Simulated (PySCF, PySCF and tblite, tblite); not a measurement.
# C₄H₈N₂: a scan of pyramidal angle, part 3 of 4

PySCF and tblite. Atoms count from 0. The steps go on from the part before.

## (13) Shieldings, coordinate held at 37.9: B3LYP/pcSseg-1

What the job is given:

```
{"job": {"kind": "nmr", "xc": "B3LYP", "basis": "pcSseg-1", "every": 1, "pop": false}, "charge": 0, "multiplicity": 1}
N      2.273345    -0.080769    -0.064829
C      1.023471    -0.010434    -0.012318
C     -0.019494    -1.106227     0.043705
C     -1.322840    -0.324375     0.275351
N     -1.116218     1.000455    -0.298158
C      0.279237     1.306098    -0.011442
H      2.659470    -1.022912    -0.048632
H      0.196099    -1.832254     0.827591
H     -0.037938    -1.632152    -0.915100
H     -1.491296    -0.195548     1.349287
H     -2.199999    -0.801614    -0.159813
H     -1.251909     0.957013    -1.304774
H      0.701062     2.025250    -0.710476
H      0.340780     1.733593     0.996532
```

The log of the run:

```text
coarse grid: 11432 points
cycle   1  E = -266.5799134955  dE =  8.000e-01  |g| = 5.157e-01  |ddm| = 3.375e+00
cycle   2  E = -266.5106584531  dE =  6.926e-02  |g| = 7.756e-01  |ddm| = 1.441e+00
cycle   3  E = -266.6385876140  dE = -1.279e-01  |g| = 1.467e-01  |ddm| = 8.782e-01
cycle   4  E = -266.6432017867  dE = -4.614e-03  |g| = 4.749e-02  |ddm| = 1.485e-01
cycle   5  E = -266.6436922398  dE = -4.905e-04  |g| = 9.653e-03  |ddm| = 4.842e-02
cycle   6  E = -266.6437064668  dE = -1.423e-05  |g| = 4.889e-03  |ddm| = 1.163e-02
cycle   7  E = -266.6437114144  dE = -4.948e-06  |g| = 3.732e-04  |ddm| = 4.515e-03
final grid: 109792 points
cycle   8  E = -266.6887999286  dE = -3.397e-05  |g| = 5.865e-03  |ddm| = 2.327e-02
cycle   9  E = -266.6887964033  dE =  3.525e-06  |g| = 7.058e-03  |ddm| = 1.204e-02
cycle  10  E = -266.6888085079  dE = -1.210e-05  |g| = 3.006e-04  |ddm| = 6.519e-03
cycle  11  E = -266.6888085160  dE = -8.149e-09  |g| = 2.230e-04  |ddm| = 4.554e-04
cycle  12  E = -266.6888085257  dE = -9.666e-09  |g| = 7.085e-05  |ddm| = 2.442e-04
cycle  13  E = -266.6888085266  dE = -9.267e-10  |g| = 2.610e-05  |ddm| = 7.117e-05
converged SCF energy = -266.6888085266

GIAO shielding tensors (ppm)
atom      isotropic    diamagn.    paramagn.     s11        s22        s33       span
  0 N      -72.928     320.092    -393.021   -388.889    -62.879    232.983    621.872
  1 C      -11.887     254.407    -266.294   -106.347    -11.552     82.238    188.585
  2 C      140.361     252.259    -111.898    117.724    144.042    159.316     41.592
  3 C      129.171     245.695    -116.524     92.865    131.112    163.536     70.671
  4 N      201.617     320.235    -118.617    163.376    217.836    223.639     60.262
  5 C      121.567     245.710    -124.143     95.069    123.349    146.282     51.213
  6 H       21.347      32.696     -11.349     13.234     24.540     26.266     13.032
  7 H       29.791      31.147      -1.355     26.551     28.348     34.475      7.924
  8 H       29.782      31.378      -1.596     26.191     28.643     34.512      8.321
  9 H       28.698      29.787      -1.089     23.434     28.085     34.576     11.142
 10 H       28.605      29.408      -0.803     24.508     27.182     34.125      9.617
 11 H       30.720      33.168      -2.448     23.121     29.694     39.344     16.223
 12 H       28.388      29.479      -1.090     25.011     27.218     32.936      7.925
 13 H       28.376      29.062      -0.686     24.047     27.418     33.664      9.617
```

It took 11 s on 1 thread of Arm Neoverse V1, shared host; peak memory 0.71 GiB.

In short: HOMO -6.26 eV, LUMO -0.22 eV; dipole 2.44 D.

## (14) Couplings, coordinate held at -44.4: B3LYP/pcJ-1+6-31G*

What the job is given:

```
{"job": {"kind": "j", "xc": "B3LYP", "basis": {"default": "6-31G*", "H": "pcJ-1", "N": "pcJ-1"}, "nuclei": ["H", "N"], "every": 2, "pop": false}, "charge": 0, "multiplicity": 1}
N      2.294192    -0.085877     0.121610
C      1.049057    -0.047154    -0.014348
C      0.019580    -1.152226     0.013172
C     -1.284797    -0.369934     0.131953
N     -1.043356     0.829468    -0.697086
C      0.294312     1.237255    -0.221779
H      2.684567    -1.012524     0.280651
H      0.183424    -1.859692     0.825475
H      0.056518    -1.690748    -0.936183
H     -1.469037    -0.115484     1.185731
H     -2.148470    -0.914841    -0.254171
H     -1.657534     1.523928    -0.275407
H      0.785020     1.879331    -0.954857
H      0.265910     1.770993     0.738617
```

The log of the run:

```text
coarse grid: 11432 points
cycle   1  E = -266.6809409624  dE =  7.863e-01  |g| = 5.153e-01  |ddm| = 3.142e+00
cycle   2  E = -266.6179147890  dE =  6.303e-02  |g| = 7.594e-01  |ddm| = 1.237e+00
cycle   3  E = -266.7404007241  dE = -1.225e-01  |g| = 1.420e-01  |ddm| = 7.222e-01
cycle   4  E = -266.7444887948  dE = -4.088e-03  |g| = 5.483e-02  |ddm| = 1.515e-01
cycle   5  E = -266.7451574622  dE = -6.687e-04  |g| = 1.064e-02  |ddm| = 5.385e-02
cycle   6  E = -266.7451755563  dE = -1.809e-05  |g| = 4.902e-03  |ddm| = 1.083e-02
cycle   7  E = -266.7451803130  dE = -4.757e-06  |g| = 4.291e-04  |ddm| = 3.718e-03
final grid: 109792 points
cycle   8  E = -266.7256354765  dE = -4.509e-05  |g| = 6.492e-03  |ddm| = 2.303e-02
cycle   9  E = -266.7256307750  dE =  4.702e-06  |g| = 7.814e-03  |ddm| = 1.327e-02
cycle  10  E = -266.7256459872  dE = -1.521e-05  |g| = 7.100e-04  |ddm| = 7.537e-03
cycle  11  E = -266.7256460209  dE = -3.370e-08  |g| = 5.906e-04  |ddm| = 9.483e-04
cycle  12  E = -266.7256460933  dE = -7.244e-08  |g| = 6.029e-05  |ddm| = 4.392e-04
cycle  13  E = -266.7256460940  dE = -6.945e-10  |g| = 2.219e-05  |ddm| = 6.188e-05
converged SCF energy = -266.7256460940

Indirect spin-spin couplings (Hz)
  i      j    bonds     total        FC       PSO       DSO        SD
  0 N    4 N    3      0.452     0.489    -0.002    -0.016    -0.020
  0 N    6 H    1    -53.898   -52.083    -1.509    -0.246    -0.060
  0 N    7 H    3     -0.928    -1.132     0.109     0.078     0.018
  0 N    8 H    3     -1.996    -2.017    -0.018     0.110    -0.071
  0 N   11 H    4     -0.253    -0.408    -0.055     0.191     0.020
  0 N   12 H    3     -1.345    -1.578     0.199     0.019     0.015
  0 N   13 H    3     -1.334    -1.505     0.133     0.062    -0.025
  4 N    6 H    4     -0.262    -0.304    -0.138     0.166     0.014
  4 N    7 H    3     -5.094    -5.158    -0.137     0.199     0.002
  4 N    8 H    3     -0.175    -0.187    -0.014     0.009     0.018
  4 N    9 H    2      0.181     0.147    -0.111     0.097     0.048
  4 N   10 H    2     -5.657    -5.619    -0.096     0.052     0.005
  4 N   11 H    1    -55.229   -51.940    -2.876    -0.339    -0.074
  4 N   12 H    2     -7.688    -7.684    -0.069     0.051     0.014
  4 N   13 H    2     -0.237    -0.268    -0.111     0.098     0.044
  6 H    7 H    4     -1.886    -1.904    -0.819     0.837         -
  6 H    8 H    4     -3.045    -2.914    -0.078    -0.053         -
  6 H    9 H    5     -0.251     0.028     0.770    -1.049         -
  6 H   10 H    5      0.160     0.513     0.948    -1.301         -
  6 H   11 H    5      0.663     1.003     1.529    -1.868         -
  6 H   12 H    4     -2.450    -2.090     1.767    -2.127         -
  6 H   13 H    4     -3.844    -3.458     1.597    -1.983         -
  7 H    8 H    2    -17.937   -17.586     1.858    -2.209         -
  7 H    9 H    3      6.452     6.422    -0.100     0.130         -
  7 H   10 H    3      0.142     0.560     0.772    -1.190         -
  7 H   11 H    4      1.465     1.914     1.656    -2.105         -
  7 H   12 H    4     -2.102    -1.445     1.438    -2.095         -
  7 H   13 H    4     -1.012    -0.644     0.691    -1.058         -
  8 H    9 H    3     12.452    13.360     1.764    -2.672         -
  8 H   10 H    3      8.668     8.670    -0.046     0.045         -
  8 H   11 H    4     -0.687    -0.385     2.050    -2.353         -
  8 H   12 H    4     -0.543    -0.178     0.738    -1.103         -
  8 H   13 H    4     -3.365    -2.724     1.472    -2.112         -
  9 H   10 H    2     -9.323    -8.803     1.655    -2.175         -
  9 H   11 H    3      7.186     7.074    -0.468     0.580         -
  9 H   12 H    4     -1.332    -0.773     1.453    -2.012         -
 10 H   11 H    3      0.193     0.447     0.995    -1.248         -
 10 H   12 H    4      0.778     1.243     1.599    -2.065         -
 10 H   13 H    4     -1.496    -0.956     1.410    -1.949         -
 11 H   12 H    3      0.260     0.569     1.247    -1.556         -
 11 H   13 H    3     10.290    10.142    -0.582     0.730         -
 12 H   13 H    2    -17.877   -17.434     1.582    -2.025         -
```

Wall time 24 s (1 thread of Arm Neoverse V1, shared host); peak memory 0.82 GiB.

This run: HOMO -6.77 eV, LUMO -0.12 eV; dipole 2.55 D.

## (15) Couplings, coordinate held at -0.3: B3LYP/pcJ-1+6-31G*

What the job is given:

```
{"job": {"kind": "j", "xc": "B3LYP", "basis": {"default": "6-31G*", "H": "pcJ-1", "N": "pcJ-1"}, "nuclei": ["H", "N"], "every": 2, "pop": false}, "charge": 0, "multiplicity": 1}
N      2.298045    -0.097967     0.103170
C      1.049469    -0.022976     0.010844
C      0.019137    -1.129456     0.042524
C     -1.325118    -0.408640     0.181187
N     -1.044866     0.929583    -0.250096
C      0.336439     1.288883    -0.168598
H      2.666376    -1.039122     0.225310
H      0.210267    -1.830734     0.854667
H      0.078565    -1.677304    -0.900911
H     -1.667704    -0.444625     1.232543
H     -2.105236    -0.864117    -0.437336
H     -1.751121     1.557020    -0.571228
H      0.691400     1.796878    -1.073802
H      0.572452     1.943809     0.688950
```

The log of the run:

```text
coarse grid: 11432 points
cycle   1  E = -266.6766443555  dE =  8.443e-01  |g| = 5.282e-01  |ddm| = 3.204e+00
cycle   2  E = -266.6061888049  dE =  7.046e-02  |g| = 7.921e-01  |ddm| = 1.255e+00
cycle   3  E = -266.7387535638  dE = -1.326e-01  |g| = 1.340e-01  |ddm| = 7.397e-01
cycle   4  E = -266.7423893282  dE = -3.636e-03  |g| = 5.454e-02  |ddm| = 1.471e-01
cycle   5  E = -266.7430351868  dE = -6.459e-04  |g| = 1.175e-02  |ddm| = 5.411e-02
cycle   6  E = -266.7430609466  dE = -2.576e-05  |g| = 3.754e-03  |ddm| = 1.170e-02
cycle   7  E = -266.7430636846  dE = -2.738e-06  |g| = 3.210e-04  |ddm| = 3.010e-03
final grid: 109792 points
cycle   8  E = -266.7238347366  dE = -4.355e-05  |g| = 6.124e-03  |ddm| = 2.036e-02
cycle   9  E = -266.7238305599  dE =  4.177e-06  |g| = 7.407e-03  |ddm| = 1.276e-02
cycle  10  E = -266.7238441900  dE = -1.363e-05  |g| = 7.018e-04  |ddm| = 7.186e-03
cycle  11  E = -266.7238442330  dE = -4.303e-08  |g| = 5.272e-04  |ddm| = 9.079e-04
cycle  12  E = -266.7238442886  dE = -5.563e-08  |g| = 9.830e-05  |ddm| = 4.179e-04
cycle  13  E = -266.7238442905  dE = -1.865e-09  |g| = 2.914e-05  |ddm| = 8.466e-05
cycle  14  E = -266.7238442907  dE = -1.736e-10  |g| = 2.673e-06  |ddm| = 2.527e-05
converged SCF energy = -266.7238442907

Indirect spin-spin couplings (Hz)
  i      j    bonds     total        FC       PSO       DSO        SD
  0 N    4 N    3      1.000     1.062    -0.027    -0.016    -0.019
  0 N    6 H    1    -53.931   -52.062    -1.557    -0.248    -0.064
  0 N    7 H    3     -1.054    -1.255     0.116     0.072     0.012
  0 N    8 H    3     -2.004    -2.050     0.002     0.101    -0.057
  0 N   11 H    4     -0.948    -1.111    -0.072     0.206     0.029
  0 N   12 H    3     -1.391    -1.610     0.174     0.037     0.008
  0 N   13 H    3     -1.294    -1.487     0.165     0.034    -0.007
  4 N    6 H    4     -0.245    -0.293    -0.129     0.168     0.008
  4 N    7 H    3     -4.201    -4.250    -0.136     0.174     0.012
  4 N    8 H    3     -0.200    -0.250    -0.034     0.075     0.010
  4 N    9 H    2     -1.124    -1.138    -0.101     0.063     0.052
  4 N   10 H    2     -0.660    -0.591    -0.124     0.059    -0.004
  4 N   11 H    1   -104.455  -100.694    -2.856    -0.428    -0.477
  4 N   12 H    2     -1.628    -1.624    -0.076     0.064     0.008
  4 N   13 H    2     -1.944    -1.957    -0.091     0.069     0.034
  6 H    7 H    4     -2.008    -2.044    -0.878     0.913         -
  6 H    8 H    4     -3.127    -3.035    -0.214     0.122         -
  6 H    9 H    5     -0.225     0.054     0.741    -1.020         -
  6 H   11 H    5      1.083     1.393     1.616    -1.925         -
  6 H   12 H    4     -3.146    -2.778     1.700    -2.068         -
  6 H   13 H    4     -3.504    -3.147     1.692    -2.049         -
  7 H    8 H    2    -18.680   -18.363     1.827    -2.144         -
  7 H    9 H    3      8.112     7.986    -0.279     0.404         -
  7 H   10 H    3      0.749     1.286     1.008    -1.544         -
  7 H   11 H    4      0.510     0.906     2.057    -2.453         -
  7 H   12 H    4     -2.770    -2.127     1.422    -2.066         -
  7 H   13 H    4     -1.289    -0.887     0.812    -1.214         -
  8 H    9 H    3      8.906     9.712     1.616    -2.422         -
  8 H   10 H    3     11.522    11.428    -0.249     0.343         -
  8 H   11 H    4     -0.399    -0.134     1.602    -1.867         -
  8 H   12 H    4     -0.913    -0.632     0.495    -0.776         -
  8 H   13 H    4     -2.820    -2.193     1.453    -2.080         -
  9 H   10 H    2     -8.200    -7.731     1.629    -2.098         -
  9 H   11 H    3     -1.899    -1.681     1.723    -1.941         -
  9 H   12 H    4      0.750     1.281     1.611    -2.142         -
  9 H   13 H    4      1.413     1.559     0.279    -0.425         -
 10 H   11 H    3      2.978     2.993     0.732    -0.747         -
 10 H   12 H    4     -1.358    -0.978     1.203    -1.583         -
 10 H   13 H    4     -0.296     0.222     1.599    -2.117         -
 11 H   12 H    3      1.211     1.283     0.868    -0.941         -
 11 H   13 H    3     -2.081    -1.891     1.550    -1.740         -
 12 H   13 H    2    -18.748   -18.354     1.540    -1.933         -
```

Run time: 25 s. Hardware: 1 thread of Arm Neoverse V1, shared host; peak memory 0.8 GiB.

Key values: HOMO -5.50 eV, LUMO 0.00 eV; dipole 2.43 D.

(Continued in part 4 of 4.)
